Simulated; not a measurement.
Pulling on the Cl1–F2 bond in ClF (multiplicity 1 held). Energies count from the point at 1.641 Å.


R- and RO- levels are restricted; in cc, def2 and unpolarised 6-31G sets they are followed outwards from rest. U- levels take the lowest unrestricted solution at each point, which mixes spins at long bonds. Curves can end on different states.

Cores are frozen in the correlated methods.

The values were computed with an electronic-structure code (Gaussian orbitals). Values without a source in brackets are computed.

One of these levels gives 201.10 kcal/mol for the energy at R = 6.564 Å. Name it.
A. U-CCSD/cc-pV(D+d)Z
B. R-HF/cc-pV(D+d)Z
C. U-SCS-MP2/cc-pV(D+d)Z
D. U-HF/cc-pV(D+d)Z

B, R-HF/cc-pV(D+d)Z. The others give 0.29 (U-HF/cc-pV(D+d)Z), 45.77 (U-SCS-MP2/cc-pV(D+d)Z), 41.06 (U-CCSD/cc-pV(D+d)Z)

Doubts at one or more of the structures used: a restricted determinant that unrestricted orbitals would lower (R-HF/cc-pV(D+d)Z); a spin-contaminated determinant (U-HF/cc-pV(D+d)Z, U-SCS-MP2/cc-pV(D+d)Z, U-CCSD/cc-pV(D+d)Z).

The program is a quantum-chemistry and plane-wave code.
